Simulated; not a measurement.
Input (B3LYP/LANL2DZ): The .json file is the Basis Set Exchange's LANL2DZ.

Input:
```yaml
crystal:
  periodic: [false, false, false]
  atoms:
    - {symbol: C, position_ang: [0.04738600, -0.73399500, -0.76077700]}
    - {symbol: S, position_ang: [-0.05175900, -0.05642200, 0.82248600]}
    - {symbol: C, position_ang: [-0.02223300, 0.71256600, -0.86933800]}
    - {symbol: H, position_ang: [0.77601300, -1.44171800, -1.12765100]}
    - {symbol: H, position_ang: [0.86305100, 1.29896600, -1.09971000]}
    - {symbol: H, position_ang: [-0.96183100, 1.17407000, -1.15172400]}
basis:
  gaussian:
    orbitals: LANL2DZ.json
hamiltonian:
  xc: {name: B3LYP}
magnetization: {spin_polarized: true, initial_magnetization: 1}
relax: {f_tol: 0.003, max_steps: 120}
```

From the output:

```
integrals: 0.01 GiB planned
479 factors; integrals over basis functions are off by at most 3.1e-4 eV
mean field: 0.11 GiB planned
mean field -2394.55844062 eV, -87.9983996028 hartree, gradient 3.4e-5 eV, S^2 0.754676; 0 other end points of the search recorded, 0 dependent functions left out
the calculation of the forces begins
reference -2394.55862155 eV, -87.9984062519 hartree; 11, 10 occupied and 21, 22 virtual orbitals, 479 factors
relax step   9: F+E_penalty+E_count = -2394.55844062 eV  Δ(F+E_penalty+E_count) = -2.265e-6 eV  max|allowed force component| = 4.944e-3 eV/Å  Δτ_max = 0.0008 Å  (21 SCF iters, accepted)
these checks for a lower state are left out or cut short: starts, cluster_reference, orbital_swaps, neighbouring_geometries, increment
integrals: 0.01 GiB planned
479 factors; integrals over basis functions are off by at most 3.1e-4 eV
mean field: 0.11 GiB planned
mean field evaluation 64: about -2394.5584 eV, gradient 2.4e-2 eV
mean field -2394.55844210 eV, -87.9983996572 hartree, gradient 2.6e-5 eV, S^2 0.754677; 0 other end points of the search recorded, 0 dependent functions left out
the calculation of the forces begins
reference -2394.55862303 eV, -87.9984063062 hartree; 11, 10 occupied and 21, 22 virtual orbitals, 479 factors
relax step  10: F+E_penalty+E_count = -2394.55844210 eV  Δ(F+E_penalty+E_count) = -1.481e-6 eV  max|allowed force component| = 8.136e-4 eV/Å  Δτ_max = 0.0003 Å  (20 SCF iters, accepted)
integrals: 0.01 GiB planned
479 factors; integrals over basis functions are off by at most 3.1e-4 eV
mean field: 0.11 GiB planned
mean field -2394.55844210 eV, -87.9983996572 hartree, gradient 2.6e-5 eV, S^2 0.754677; 1 other end points of the search recorded, 0 dependent functions left out
the calculation of the forces begins
reference -2394.55862303 eV, -87.9984063062 hartree; 11, 10 occupied and 21, 22 virtual orbitals, 479 factors
Total energy: -2394.55862303 eV, -87.9984063062 hartree
Atom 0 at     0.048534    -0.742205    -0.789211 Å, force     0.000249     0.000021    -0.000020 eV/Å
Atom 1 at    -0.065116    -0.067184     0.917696 Å, force     0.000085    -0.000077    -0.000814 eV/Å
Atom 2 at    -0.019529     0.719663    -0.901085 Å, force    -0.000519     0.000093     0.000660 eV/Å
Atom 3 at     0.785655    -1.456700    -1.138816 Å, force    -0.000217     0.000186     0.000324 eV/Å
Atom 4 at     0.868369     1.313210    -1.117988 Å, force     0.000337    -0.000051    -0.000164 eV/Å
Atom 5 at    -0.967286     1.186683    -1.157310 Å, force     0.000064    -0.000172     0.000013 eV/Å
Dipole moment:     0.174296     0.153892    -0.346679 e Å
```

The geometry given is a B3LYP-D3(BJ)/def2-TZVP minimum.
